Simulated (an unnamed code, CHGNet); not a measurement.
## 1T (CdI2-type) ZrSe₂: volume per atom by level of theory

No measured value is used here.

| level (code) | value (Å³/atom) |
|---|---|
| CHGNet 0.3.0 | 29.20 |
| LDA (unnamed code) | 23.43 |
| PBE (unnamed code) | [?] |
| PBEsol (unnamed code) | 24.65 |
| PBE-D3(BJ) (unnamed code) | 24.29 |
| PBE-D4 (unnamed code) | 24.88 |
| rVV10 (unnamed code) | [?] |
| HSE06 (unnamed code) | 28.09 |
| HSE06-D3(BJ) (unnamed code) | [?] |
| PBE0-D4 (unnamed code) | 24.90 |

Fill in the missing entries.


- PBE (unnamed code), value (Å³/atom): 28.69
- rVV10 (unnamed code), value (Å³/atom): 26.01
- HSE06-D3(BJ) (unnamed code), value (Å³/atom): 23.74

CHGNet 0.3.0: it was trained on PBE and PBE+U data, and its wide layer spacing is close to that of PBE without a dispersion term. LDA: LDA has no dispersion term either, though it tends to give short spacings of layers, chains or molecules. PBE: for a layered or molecular solid the relaxed cell lies over 5 % above the published volume, where the minimum can be shallow. PBE, PBEsol, HSE06: the cell comes from a level without a dispersion term, which matters for the spacing of layers, chains or molecules. Cutoffs and k meshes differ between the levels. The unnamed code's density-functional and Hartree–Fock values are scalar-relativistic unless marked +SOC, with PAW data made under PBE.

Machine-learned potentials (CHGNet 0.3.0) are trained on DFT data: a solid inside that data is no test of them.
